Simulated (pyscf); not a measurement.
7 gas-phase steps of one pattern: four-centre exchange on the singlet surface, As–Si + H–H or Ge–P + H–H or H–H + N–Si or H–H + P–Si broken and As–H + H–Si or Ge–H + H–P or H–N + H–Si or H–P + H–Si formed. Structures and frequencies: ωB97X-D3(BJ)/def2-SVP in PySCF. Electronic energies in kcal/mol, from the separated reactants; ΔE‡ at ωB97M-D3(BJ)/def2-TZVP, beside the barrier at PBE/def2-TZVP on the same structures. Rows were drawn at random from the steps of this pattern with a verified saddle, stable references and no exit in the data more than 5 kcal/mol lower.

```json
[
 {"row": "1", "step": "H₂P–GeH₃ + H₂ -> PH₃ + GeH₄", "ΔE‡(PBE)": "52.8", "ΔE‡": "63.2"},
 {"row": "2", "step": "H₃Si–PH–GeH₃ + H₂ → H₂P–GeH₃ + SiH₄", "ΔE‡(PBE)": "50.9", "ΔE‡": "62.4"},
 {"row": "3", "step": "H₃Si–AsH–GeH₃ + H₂ -> H₃Ge–AsH₂ + SiH₄", "ΔE‡(PBE)": "57.8", "ΔE‡": "65.4"},
 {"row": "4", "step": "H₂B–NH–SiH₃ + H₂ -> H₂B–NH₂ + SiH₄", "ΔE‡(PBE)": "54.9", "ΔE‡": "60.7"},
 {"row": "5", "step": "F–SiH₂–NH–SiH₃ + H₂ -> H₂N–SiH₂–F + SiH₄", "ΔE‡(PBE)": "48.1", "ΔE‡": "54.1"},
 {"row": "6", "step": "H₃Si–NH–SiH₂–Cl + H₂ -> H₂N–SiH₂–Cl + SiH₄", "ΔE‡(PBE)": "47.3", "ΔE‡": "?"},
 {"row": "7", "step": "H₃Si–NH–SiH₃ + H₂ → H₂N–SiH₃ + SiH₄", "ΔE‡(PBE)": "44.3", "ΔE‡": "50.5"}
]
```

Task: From a straight line through the complete rows, estimate the missing barrier and say how far the line can be trusted.

Result: Over the 6 complete rows the means are +51.5 (ΔE‡(PBE)) and 59.4 (ΔE‡); least squares gives b = 1.09 and a = 3.3 kcal/mol, with residuals of 2.2 kcal/mol (root mean square; largest 3.6, row 2). For row 6: 3.3 + 1.09 × (+47.3) = 54.9 kcal/mol. The computed barrier is 53.4 kcal/mol, 1.5 under the line. The scatter is well below the spread of the barriers (50.5 to 65.4 kcal/mol), so the line is good for an estimate to within a few kcal/mol, though it rests on only 6 rows. Each barrier is that of the saddle found. Elements up to Kr have no core potential and no relativistic terms here.
